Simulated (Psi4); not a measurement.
**C2H4N (SMILES [H]/[C]=N/C) at UMN15/def2-TZVP (sweep point 8)**

Aim: the vertical doublet–quartet gap of C2H4N at UMN15/def2-TZVP (sweep point 8), from 2 runs. 

The calculation is run with Psi4 1.11.

4 further runs of the same task are left out: 4 set aside as unsound or not needed.

## 1. The molecule

C2H4N has 7 atoms, charge 0, and is taken as a doublet. SMILES: `[H]/[C]=N/C`. The shape is that of a GFN2-xTB optimisation.

Bond lengths: C1–N2 1.232 Å, N2–C3 1.426 Å, C1–H4 1.080 Å, C3–H5 1.093 Å, C3–H6 1.091 Å, C3–H7 1.093 Å. Angles: C1–N2–C3 129.9°, N2–C1–H4 120.9°, N2–C3–H5 111.1°, N2–C3–H6 107.6°, N2–C3–H7 111.5°, H5–C3–H6 108.9°, H5–C3–H7 108.7°, H6–C3–H7 109.0°.

## 2. A single-point energy at UMN15/def2-TZVP (sweep point 8)

The input, input.in:

```
memory 1.6 GB

molecule {
  0 2
  C     -2.33207322    -1.10643465    -1.40952782
  N     -1.18357327     0.01154623     0.27812989
  C      1.45301042     0.49934123     0.54420333
  H     -4.36014619    -1.32237365    -1.33182228
  H      2.51900492    -1.25814186     0.74150963
  H      1.70723527     1.62918958     2.24994572
  H      2.19656096     1.54687311    -1.07243847
  units au
  symmetry c1
}

set {
  basis def2-TZVP
  reference uks
  puream true
  scf_type pk
  dft_radial_points 250
  dft_spherical_points 1202
  maxiter 150
}

e, wfn = energy("mn15", return_wfn=True)
```

Command:

```sh
$ psi4 -n 1 input.in input.out
```

input.out:

```text
[...]
  Running in c1 symmetry.
[...]
  Nuclear repulsion =   65.905959982393142
[...]
  Multiplicity = 2
[...]
  Nalpha       = 12
  Nbeta        = 11
[...]
    Number of basis functions: 117
[...]
   @UKS iter   1:  -132.94595141581604   -4.10096e-01   5.58759e-03 ADIIS/DIIS
[...]
   @UKS iter  10:  -133.15139816117846   -2.29940e-07   6.42151e-07 DIIS
[...]
   @S^2 Observed:                7.529169967E-01
[...]
    Orbital Energies [Eh]
    ---------------------
    Alpha Occupied:
       1A    -14.119916     2A    -10.082871     3A    -10.077604
       4A     -0.983189     5A     -0.777315     6A     -0.608471
       7A     -0.530408     8A     -0.495850     9A     -0.478779
      10A     -0.396938    11A     -0.361876    12A     -0.226568
    Alpha Virtual:
      13A      0.013782    14A      0.096229    15A      0.138350
      16A      0.149566    17A      0.157899    18A      0.172605
      19A      0.218859    20A      0.236819    21A      0.246030
      22A      0.274014    23A      0.302948    24A      0.362888
      25A      0.376649    26A      0.416180    27A      0.447883
[...]
  @UKS Final Energy:  -133.15139816117846
   => Energetics <=
    Nuclear Repulsion Energy =             65.9059599823931421
    One-Electron Energy =                -308.9862719466926819
    Two-Electron Energy =                 120.8738331032156168
    DFT Exchange-Correlation Energy =     -10.9449193000945293
    Empirical Dispersion Energy =           0.0000000000000000
    VV10 Nonlocal Energy =                  0.0000000000000000
    Total Energy =                       -133.1513981611784629
[...]
 Multipole Moments:
 ------------------------------------------------------------------------------------
     Multipole            Electronic (a.u.)      Nuclear  (a.u.)        Total (a.u.)
 ------------------------------------------------------------------------------------
 L = 1.  Multiply by 2.5417464519 to convert [e a0] to [Debye]
 Dipole X            :         -1.9397687            2.2064148            0.2666461
 Dipole Y            :         -0.5175795            0.6031346            0.0855550
 Dipole Z            :         -0.4719682            0.5690615            0.0970932
 Magnitude           :                                                    0.2963898
[...]
```

Wall time 3.1 min (1 thread of Intel Xeon 6975P-C (Granite Rapids), shared host); peak memory 0.89 GiB.

## 3. The quartet at the same level

The input, calc.inp:

```
memory 1.6 GB

molecule {
  0 4
  C     -2.33207322    -1.10643465    -1.40952782
  N     -1.18357327     0.01154623     0.27812989
  C      1.45301042     0.49934123     0.54420333
  H     -4.36014619    -1.32237365    -1.33182228
  H      2.51900492    -1.25814186     0.74150963
  H      1.70723527     1.62918958     2.24994572
  H      2.19656096     1.54687311    -1.07243847
  units bohr
  symmetry c1
}

set {
  reference            uks
  puream               true
  scf_type             pk
  dft_radial_points    250
  dft_spherical_points 1202
  maxiter              150
}

e_tot, wfn = energy("mn15/def2-TZVP", return_wfn=True)
```

Command:

```sh
$ psi4 -i calc.inp -o calc.out -n 1
```

calc.out:

```text
[...]
  Running in c1 symmetry.
[...]
  Nuclear repulsion =   65.905959982393142
[...]
  Multiplicity = 4
[...]
  Nalpha       = 13
  Nbeta        = 10
[...]
    Number of basis functions: 117
[...]
   @UKS iter   1:  -132.74562402139870   -2.09768e-01   5.26571e-03 DIIS/ADIIS
[...]
   @UKS iter   9:  -132.95847779865775   -8.94121e-08   8.57304e-07 DIIS
[...]
   @S^2 Observed:                3.758204119E+00
[...]
    Orbital Energies [Eh]
    ---------------------
    Alpha Occupied:
       1A    -14.138347     2A    -10.096146     3A    -10.067091
       4A     -1.027908     5A     -0.802560     6A     -0.622302
       7A     -0.544527     8A     -0.537148     9A     -0.495149
      10A     -0.417855    11A     -0.417498    12A     -0.237336
      13A     -0.162706
    Alpha Virtual:
      14A      0.084389    15A      0.137880    16A      0.140324
      17A      0.149916    18A      0.151438    19A      0.217300
      20A      0.229655    21A      0.231640    22A      0.266317
      23A      0.281372    24A      0.352095    25A      0.370223
[...]
  @UKS Final Energy:  -132.95847779865775
   => Energetics <=
    Nuclear Repulsion Energy =             65.9059599823931421
    One-Electron Energy =                -308.5101159316366193
    Two-Electron Energy =                 120.6014955411419578
    DFT Exchange-Correlation Energy =     -10.9558173905562448
    Empirical Dispersion Energy =           0.0000000000000000
    VV10 Nonlocal Energy =                  0.0000000000000000
    Total Energy =                       -132.9584777986577535
[...]
 Multipole Moments:
 ------------------------------------------------------------------------------------
     Multipole            Electronic (a.u.)      Nuclear  (a.u.)        Total (a.u.)
 ------------------------------------------------------------------------------------
 L = 1.  Multiply by 2.5417464519 to convert [e a0] to [Debye]
 Dipole X            :         -1.6058061            2.2064148            0.6006087
 Dipole Y            :         -0.3205471            0.6031346            0.2825875
 Dipole Z            :         -0.2055474            0.5690615            0.3635141
 Magnitude           :                                                    0.7567886
[...]
```

Wall time 2.8 min (1 thread of Intel Xeon 6975P-C (Granite Rapids), shared host); peak memory 0.89 GiB.

## 4. What came out

Level: UMN15/def2-TZVP (sweep point 8).

| quantity | value |
| --- | --- |
| doublet: total energy | -133.15140 Eh |
| doublet: dipole moment | 0.75 D |
| doublet: HOMO energy (highest over α and β) | -6.17 eV |
| doublet: LUMO energy (lowest over α and β) | -1.23 eV |
| doublet: ⟨S²⟩ | 0.753 |
| quartet: total energy | -132.95848 Eh |
| quartet: dipole moment | 1.92 D |
| quartet: HOMO energy (highest over α and β) | -4.43 eV |
| quartet: ⟨S²⟩ | 3.758 |
| vertical energy of the quartet above the doublet | 5.250 eV |

What this shows: At this shape the quartet lies 5.25 eV (507 kJ/mol) above the doublet.
